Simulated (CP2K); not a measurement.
# doublet AlCl+, step by step

Aim: a series of 11 runs (UHSE06/SZV-GTH, HSE06/DZVP-GTH, UHSE06/DZVP-GTH, HSE06/TZVP-GTH, UHSE06/TZVP-GTH, HSE06/TZV2P-GTH, UHSE06/TZV2P-GTH, HSE06/QZV2P-GTH, and more) of AlCl. 

The results are computed with CP2K 2026.2.

## (1) The molecule

AlCl+: 2 atoms, total charge +1, spin state doublet. SMILES of the parent species: `[Al][Cl]`. The bond length is the one measured for the parent species. That shape belongs to the parent species and isn't relaxed for this state.

Bond lengths: Al1–Cl2 2.130 Å.

## (2) Energy and forces at UHSE06/SZV-GTH (core potential, admm exchange PBEX, admm type ADMM2) (run 1)

The input, molecule.xyz:

```xyz
2

Al     0.000000     0.000000     0.000000
Cl     0.000000     0.000000     2.130113
```

The input, qs.inp:

```
&FORCE_EVAL
   METHOD QUICKSTEP
   &DFT
      BASIS_SET_FILE_NAME GTH_BASIS_SETS
      BASIS_SET_FILE_NAME BASIS_ADMM_UZH
      POTENTIAL_FILE_NAME POTENTIAL_UZH
      CHARGE 1
      MULTIPLICITY 2
      UKS T
      &QS
         METHOD GPW
         EPS_DEFAULT 1.0E-10
      &END QS
      &MGRID
         CUTOFF 400
         REL_CUTOFF 50
         NGRIDS 4
      &END MGRID
      &POISSON
         PERIODIC NONE
         POISSON_SOLVER MULTIPOLE
      &END POISSON
      &SCF
         SCF_GUESS ATOMIC
         EPS_SCF 1.0E-06
         MAX_SCF 30
         &OT ON
            MINIMIZER DIIS
            PRECONDITIONER FULL_SINGLE_INVERSE
         &END OT
         &OUTER_SCF
            EPS_SCF 1.0E-06
            MAX_SCF 10
         &END OUTER_SCF
      &END SCF
      &XC
         &XC_FUNCTIONAL
            &HYB_GGA_XC_HSE06
            &END HYB_GGA_XC_HSE06
         &END XC_FUNCTIONAL
         &HF
            FRACTION 0.25
            &SCREENING
               EPS_SCHWARZ 1.0E-09
               SCREEN_ON_INITIAL_P F
            &END SCREENING
            &INTERACTION_POTENTIAL
               POTENTIAL_TYPE SHORTRANGE
               OMEGA 0.11
            &END INTERACTION_POTENTIAL
            &MEMORY
               MAX_MEMORY 1750
            &END MEMORY
         &END HF
      &END XC
      &AUXILIARY_DENSITY_MATRIX_METHOD
         ADMM_TYPE ADMM2
         EXCH_CORRECTION_FUNC PBEX
      &END AUXILIARY_DENSITY_MATRIX_METHOD
      &PRINT
         &MOMENTS
            PERIODIC F
            REFERENCE COM
            MAX_MOMENT 1
         &END MOMENTS
         &MO_CUBES
            NLUMO 3
            NHOMO -1
            WRITE_CUBE F
         &END MO_CUBES
         &HIRSHFELD OFF
         &END HIRSHFELD
      &END PRINT
   &END DFT
   &SUBSYS
      &CELL
         ABC [angstrom] 8.2 8.2 10.3
         PERIODIC NONE
      &END CELL
      &TOPOLOGY
         COORD_FILE_NAME molecule.xyz
         COORD_FILE_FORMAT XYZ
         &CENTER_COORDINATES
         &END CENTER_COORDINATES
      &END TOPOLOGY
      &KIND Al
         BASIS_SET ORB SZV-GTH-q3
         BASIS_SET AUX_FIT admm-tzp-q3
         POTENTIAL GTH-PBE0-q3
      &END KIND
      &KIND Cl
         BASIS_SET ORB SZV-GTH-q7
         BASIS_SET AUX_FIT admm-tzp-q7
         POTENTIAL GTH-PBE0-q7
      &END KIND
   &END SUBSYS
   &PRINT
      &FORCES ON
      &END FORCES
   &END PRINT
&END FORCE_EVAL

&GLOBAL
   PROJECT qs
   RUN_TYPE ENERGY_FORCE
   PRINT_LEVEL MEDIUM
&END GLOBAL
```

On the command line:

```
OMP_NUM_THREADS=2 cp2k.psmp qs.inp > qs.out
```

Standard output:

```text
CP2K| version string:                                       CP2K version 2026.2
[...]
 GLOBAL| Method name                                                        CP2K
[...]
 GLOBAL| Run type                                                   ENERGY_FORCE
[...]
 DFT| Spin unrestricted (spin-polarized) Kohn-Sham calculation               UKS
 DFT| Multiplicity                                                             2
[...]
 DFT| Charge                                                                   1
[...]
 FUNCTIONAL| HYB_GGA_XC_HSE06:
[...]
 QS| Method:                                                                 GPW
[...]
 QS| Density cutoff [a.u.]:                                                200.0
[...]
 QS| Relative density cutoff [a.u.]:                                        25.0
[...]
                             - Atoms:                                          2
[...]
                             - Spherical basis functions:                      8
[...]
 Number of electrons:                                                          5
[...]
     1 OT DIIS     0.80E-01    6.7     0.11101937       -16.4506388397 -1.65E+01
[...]
     9 OT DIIS     0.80E-01    6.0     0.00000066       -16.6441033870 -5.67E-11
  *** SCF run converged in     9 steps ***
[...]
  Overlap energy of the core charge distribution:               0.00000000041970
  Self energy of the core charge distribution:                -38.97118951475224
  Core Hamiltonian energy:                                      8.35946530850723
  Hartree energy:                                              17.25125854855042
  Exchange-correlation energy:                                 -2.67161819269841
  Hartree-Fock Exchange energy:                                -0.61201953703288
  Total energy:                                               -16.64410338700618
[...]
  Dipole moment [Debye]
    X=  0.1641946E-04 Y= -0.4420513E-05 Z= -0.6949177E+01  Total=      6.9491772
[...]
 HOMO - LUMO gap [eV] :    2.932295
[...]
 ENERGY| Total FORCE_EVAL ( QS ) energy [hartree]            -16.644103387010105
 FORCES| Atomic forces [hartree/bohr]
 FORCES|   Atom     x               y               z               |f|
 FORCES|      1 -4.10589730E-09 -1.82036118E-08 -4.88030623E-02   4.88030623E-02
 FORCES|      2  4.65612441E-09  1.87426873E-08  4.87818009E-02   4.87818009E-02
 FORCES| Sum     5.50227108E-10  5.39075475E-10 -2.12613883E-05
 FORCES| Total atomic force                                       2.12613883E-05
[...]
```

Wall time 4.2 min (2 threads of Intel Xeon Platinum 8259CL at 2.50GHz (Skylake/Cascade Lake), shared host); peak memory 1.1 GiB.

## (3) Singlet neutral AlCl: energy and gradient at HSE06/DZVP-GTH (core potential, admm exchange PBEX, admm type ADMM2) (run 2)

molecule.xyz is that of step 2.

The input, job.inp:

```
&GLOBAL
   PROJECT_NAME job
   RUN_TYPE ENERGY_FORCE
   PRINT_LEVEL MEDIUM
&END GLOBAL

&FORCE_EVAL
   METHOD QUICKSTEP
   &DFT
      BASIS_SET_FILE_NAME GTH_BASIS_SETS
      BASIS_SET_FILE_NAME BASIS_ADMM_UZH
      POTENTIAL_FILE_NAME POTENTIAL_UZH
      &QS
         METHOD GPW
         EPS_DEFAULT 1.0E-10
      &END QS
      &MGRID
         CUTOFF 400
         REL_CUTOFF 50
         NGRIDS 4
      &END MGRID
      &POISSON
         PERIODIC NONE
         POISSON_SOLVER MULTIPOLE
      &END POISSON
      &SCF
         SCF_GUESS ATOMIC
         EPS_SCF 1.0E-06
         MAX_SCF 80
         ADDED_MOS 10
         &DIAGONALIZATION
            ALGORITHM STANDARD
         &END DIAGONALIZATION
         &MIXING
            METHOD DIRECT_P_MIXING
            ALPHA 0.4
         &END MIXING
      &END SCF
      &XC
         &XC_FUNCTIONAL
            &HYB_GGA_XC_HSE06
            &END HYB_GGA_XC_HSE06
         &END XC_FUNCTIONAL
         &HF
            FRACTION 0.25
            &SCREENING
               EPS_SCHWARZ 1.0E-09
            &END SCREENING
            &INTERACTION_POTENTIAL
               POTENTIAL_TYPE SHORTRANGE
               OMEGA 0.11
            &END INTERACTION_POTENTIAL
            &MEMORY
               MAX_MEMORY 1750
            &END MEMORY
         &END HF
      &END XC
      &AUXILIARY_DENSITY_MATRIX_METHOD
         ADMM_TYPE ADMM2
         EXCH_CORRECTION_FUNC PBEX
      &END AUXILIARY_DENSITY_MATRIX_METHOD
      &PRINT
         &MOMENTS
            PERIODIC F
            REFERENCE COM
            MAX_MOMENT 1
         &END MOMENTS
         &MO ON
            ENERGIES T
            OCCUPATION_NUMBERS T
            NDIGITS 6
            &EACH
               QS_SCF 0
            &END EACH
            ADD_LAST NUMERIC
         &END MO
         &HIRSHFELD OFF
         &END HIRSHFELD
      &END PRINT
   &END DFT
   &SUBSYS
      &CELL
         ABC 8.2 8.2 10.3
         PERIODIC NONE
      &END CELL
      &TOPOLOGY
         COORD_FILE_NAME molecule.xyz
         COORD_FILE_FORMAT XYZ
         &CENTER_COORDINATES
         &END CENTER_COORDINATES
      &END TOPOLOGY
      &KIND Al
         BASIS_SET ORB DZVP-GTH-q3
         BASIS_SET AUX_FIT admm-tzp-q3
         POTENTIAL GTH-PBE0-q3
      &END KIND
      &KIND Cl
         BASIS_SET ORB DZVP-GTH-q7
         BASIS_SET AUX_FIT admm-tzp-q7
         POTENTIAL GTH-PBE0-q7
      &END KIND
   &END SUBSYS
   &PRINT
      &FORCES ON
      &END FORCES
   &END PRINT
&END FORCE_EVAL
```

On the command line:

```
OMP_NUM_THREADS=2 cp2k.psmp -i job.inp -o job.out
```

Standard output:

```text
CP2K| version string:                                       CP2K version 2026.2
[...]
 GLOBAL| Method name                                                        CP2K
[...]
 GLOBAL| Run type                                                   ENERGY_FORCE
[...]
 DFT| Spin restricted Kohn-Sham (RKS) calculation                            RKS
 DFT| Multiplicity                                                             1
[...]
 DFT| Charge                                                                   0
[...]
 FUNCTIONAL| HYB_GGA_XC_HSE06:
[...]
 QS| Method:                                                                 GPW
[...]
 QS| Density cutoff [a.u.]:                                                200.0
[...]
 QS| Relative density cutoff [a.u.]:                                        25.0
[...]
                             - Atoms:                                          2
[...]
                             - Spherical basis functions:                     26
[...]
 Number of electrons:                                                         10
[...]
     1 P_Mix/Diag. 0.40E+00    3.6     2.13915936       -16.3580479854 -1.64E+01
[...]
    14 DIIS/Diag.  0.48E-06    3.0     0.00000044       -17.0592935014 -2.66E-12
  *** SCF run converged in    14 steps ***
[...]
  Overlap energy of the core charge distribution:               0.00000000041970
  Self energy of the core charge distribution:                -38.97118951475224
  Core Hamiltonian energy:                                      8.84936959660389
  Hartree energy:                                              16.65843272164677
  Exchange-correlation energy:                                 -2.92675286660271
  Hartree-Fock Exchange energy:                                -0.66915343874370
  Total energy:                                               -17.05929350142829
[...]
  Dipole moment [Debye]
    X= -0.6375376E-07 Y=  0.8740800E-08 Z= -0.1412717E+01  Total=      1.4127169
  Decoupling Energy:                                               0.0002562884
 ENERGY| Total FORCE_EVAL ( QS ) energy [hartree]            -17.059293501428261
 FORCES| Atomic forces [hartree/bohr]
 FORCES|   Atom     x               y               z               |f|
 FORCES|      1  1.43556805E-10  4.19269227E-12 -1.19281179E-02   1.19281179E-02
 FORCES|      2  2.08747078E-10  3.48982384E-10  1.18853248E-02   1.18853248E-02
 FORCES| Sum     3.52303883E-10  3.53175076E-10 -4.27931582E-05
 FORCES| Total atomic force                                       4.27931582E-05
[...]
```

Wall time 50 s (2 threads of Intel Xeon Platinum 8259CL at 2.50GHz (Skylake/Cascade Lake), shared host); peak memory 0.89 GiB.

Runs 3 to 4 aren't shown in full; the table further down has their settings and results.

(Continued in part 2 of 2.)
